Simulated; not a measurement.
## Nudged elastic band run: CH5SSi

Input:

```yaml
crystal:
  periodic: [false, false, false]
  atoms:
    - { symbol: C, position_ang: [-0.589697, 0.800263, -0.475976] }
    - { symbol: Si, position_ang: [1.015639, -0.129637, -0.065699] }
    - { symbol: S, position_ang: [0.674977, -1.91724, 1.116126] }
    - { symbol: H, position_ang: [-0.351755, 1.7359, -1.022591] }
    - { symbol: H, position_ang: [-1.131149, 1.060507, 0.457658] }
    - { symbol: H, position_ang: [-1.259044, 0.18918, -1.113865] }
    - { symbol: H, position_ang: [1.89796, 0.701569, 0.836593] }
    - { symbol: H, position_ang: [-0.164631, -2.497642, 0.211954] }
magnetization:
  spin_polarized: true
  initial_magnetization: 1
basis:
  gaussian: { orbitals: def2-SVP }
hamiltonian:
  xc: pbe
  dispersion: d4
neb:
  order_check: false
  images: 7
  f_tol: 0.03
  max_iterations: 60
  final_atoms:
    - { symbol: C, position_ang: [-0.57385315, 0.82758603, -0.43844435] }
    - { symbol: Si, position_ang: [1.01280568, -0.01735664, 0.17712234] }
    - { symbol: S, position_ang: [0.6697068, -2.0591642, 0.82551379] }
    - { symbol: H, position_ang: [-0.97772867, 0.32009043, -1.3372234] }
    - { symbol: H, position_ang: [-0.36081116, 1.88304327, -0.70540593] }
    - { symbol: H, position_ang: [-1.34999956, 0.80976903, 0.35528869] }
    - { symbol: H, position_ang: [1.52199478, 0.65003156, 1.43349286] }
    - { symbol: H, position_ang: [0.1501853, -2.47109949, -0.36614399] }
  initial_path:
    images:
      - { positions_ang: [[-0.589697, 0.800263, -0.475976], [1.015639, -0.129637, -0.065699], [0.674977, -1.91724, 1.116126], [-0.351755, 1.7359, -1.022591], [-1.131149, 1.060507, 0.457658], [-1.259044, 0.18918, -1.113865], [1.89796, 0.701569, 0.836593], [-0.164631, -2.497642, 0.211954]] }
      - { positions_ang: [[-0.57174389, 0.78547727, -0.45035338], [1.01603892, -0.0989751, -0.01989766], [0.65219134, -1.93443412, 1.04010903], [-0.38082715, 1.5634071, -1.13818596], [-1.04179314, 1.21291, 0.38477844], [-1.29706912, 0.1694135, -0.90430605], [1.84460895, 0.71819721, 0.93346311], [-0.12910591, -2.47309585, 0.09859246]] }
      - { positions_ang: [[-0.55379078, 0.77069153, -0.42473076], [1.01643884, -0.06831321, 0.02590368], [0.62940567, -1.95162824, 0.96409207], [-0.40989929, 1.3909142, -1.25378092], [-0.95243728, 1.365313, 0.31189888], [-1.33509424, 0.149647, -0.69474709], [1.7912579, 0.73482542, 1.03033322], [-0.09358082, -2.4485497, -0.01476908]] }
      - { positions_ang: [[-0.53583767, 0.7559058, -0.39910814], [1.01683876, -0.03765131, 0.07170502], [0.60662001, -1.96882236, 0.8880751], [-0.43897144, 1.21842129, -1.36937588], [-0.86308142, 1.517716, 0.23901932], [-1.37311936, 0.1298805, -0.48518814], [1.73790685, 0.75145363, 1.12720333], [-0.05805573, -2.42400355, -0.12813062]] }
      - { positions_ang: [[-0.51788456, 0.74112006, -0.37348552], [1.01723868, -0.00698942, 0.11750636], [0.58383434, -1.98601648, 0.81205814], [-0.46804359, 1.04592839, -1.48497084], [-0.77372556, 1.670119, 0.16613976], [-1.41114448, 0.110114, -0.27562918], [1.6845558, 0.76808185, 1.22407345], [-0.02253064, -2.3994574, -0.24149216]] }
      - { positions_ang: [[-0.5318767, 0.76273656, -0.38972523], [1.01613043, -0.00958122, 0.13241035], [0.60530245, -2.00430341, 0.81542205], [-0.59546486, 0.8644689, -1.44803398], [-0.67049696, 1.72335007, -0.05174666], [-1.39585825, 0.28502776, -0.11789972], [1.64391555, 0.73856927, 1.2764283], [0.02064834, -2.41736792, -0.27265512]] }
      - { positions_ang: [[-0.54586885, 0.78435305, -0.40596494], [1.01502218, -0.01217303, 0.14731435], [0.62677057, -2.02259034, 0.81878596], [-0.72288613, 0.68300941, -1.41109712], [-0.56726836, 1.77658114, -0.26963309], [-1.38057202, 0.45994151, 0.03982975], [1.60327529, 0.7090567, 1.32878315], [0.06382733, -2.43527845, -0.30381808]] }
      - { positions_ang: [[-0.559861, 0.80596954, -0.42220464], [1.01391393, -0.01476484, 0.16221835], [0.64823868, -2.04087727, 0.82214988], [-0.8503074, 0.50154992, -1.37416026], [-0.46403976, 1.8298122, -0.48751951], [-1.36528579, 0.63485527, 0.19755922], [1.56263503, 0.67954413, 1.38113801], [0.10700631, -2.45318897, -0.33498103]] }
      - { positions_ang: [[-0.57385315, 0.82758603, -0.43844435], [1.01280568, -0.01735664, 0.17712234], [0.6697068, -2.0591642, 0.82551379], [-0.97772867, 0.32009043, -1.3372234], [-0.36081116, 1.88304327, -0.70540593], [-1.34999956, 0.80976903, 0.35528869], [1.52199478, 0.65003156, 1.43349286], [0.1501853, -2.47109949, -0.36614399]] }
```

Run as:

```bash
$ dft run input.yaml --threads 2 --pin off --max-ram 3072MiB --backend cpu --events-out ev --progress --plain --runs-dir out
```

Output, in part (warnings, iteration lines, the closing report on the highest movable image, with atoms numbered from 0):

```
NEB end point (image 0): max|allowed force component| = 6.196e-3 eV/Å (the criterion of neb.relax_end_points is 1.000e-2)
NEB end point (image 8): max|allowed force component| = 3.718e-3 eV/Å (the criterion of neb.relax_end_points is 1.000e-2)
NEB iter   1: max|band force component| = 4.720e0 eV/Å  barrier→ = 0.7507 eV  barrier← = 0.7507 eV  Δτ_max = 0.1842 Å  (247 SCF iters)
NEB iter   2: max|band force component| = 1.332e0 eV/Å  barrier→ = 0.1666 eV  barrier← = 0.1666 eV  Δτ_max = 0.1972 Å  (202 SCF iters)
NEB iter   3: max|band force component| = 5.349e-1 eV/Å  barrier→ = 0.0754 eV  barrier← = 0.0755 eV  Δτ_max = 0.1043 Å  (204 SCF iters)
NEB iter   4: max|band force component| = 2.845e-1 eV/Å  barrier→ = 0.0553 eV  barrier← = 0.0554 eV  CI = image 4  Δτ_max = 0.0140 Å  (205 SCF iters)
NEB iter   5: max|band force component| = 1.005e-1 eV/Å  barrier→ = 0.0526 eV  barrier← = 0.0527 eV  CI = image 4  Δτ_max = 0.0109 Å  (188 SCF iters)
NEB iter   6: max|band force component| = 2.492e-2 eV/Å  barrier→ = 0.0522 eV  barrier← = 0.0523 eV  CI = image 4  Δτ_max = 0.0000 Å  (400 SCF iters)
Total energy: -19814.19592697 eV, -728.1582697720 hartree
Atom 0 at    -0.585176     0.827562    -0.449563 Å, force     0.017676     0.000297    -0.016404 eV/Å
Atom 1 at     1.024710    -0.043420     0.096391 Å, force    -0.008279     0.003820     0.000203 eV/Å
Atom 2 at     0.689990    -2.032130     0.896891 Å, force    -0.011850    -0.004634     0.007666 eV/Å
Atom 3 at    -0.542324     1.133198    -1.514331 Å, force    -0.008938    -0.001091     0.011812 eV/Å
Atom 4 at    -0.743669     1.735846     0.166875 Å, force    -0.000017     0.002956     0.002599 eV/Å
Atom 5 at    -1.454560     0.154136    -0.312638 Å, force    -0.003599    -0.002858     0.002194 eV/Å
Atom 6 at     1.667696     0.664006     1.266375 Å, force     0.005477     0.003098    -0.001851 eV/Å
Atom 7 at     0.035633    -2.496297    -0.205799 Å, force     0.009529    -0.001588    -0.006219 eV/Å
Dipole moment:    -0.245107     0.140509    -0.234728 e Å
```

The forces met the threshold. A vibrational analysis at the climbing image gives one clearly imaginary mode, 143i cm⁻¹: a first-order saddle point.

Final band (atoms are numbered from 1 in the order of the input):

```csv
image,path coordinate (Å),energy (eV),dihedral H6–C1–Si2–S3 (°)
0,0.00,0.000,-64
1,0.41,0.007,-49
2,0.82,0.026,-34
3,1.23,0.045,-18
4,1.64,0.052,-3
5,2.04,0.044,13
6,2.45,0.026,28
7,2.86,0.007,43
8,3.27,0.000,57
```

Run time: 63 s on 2 threads of Arm Neoverse V2, on a shared host, peak memory 0.17 GiB.
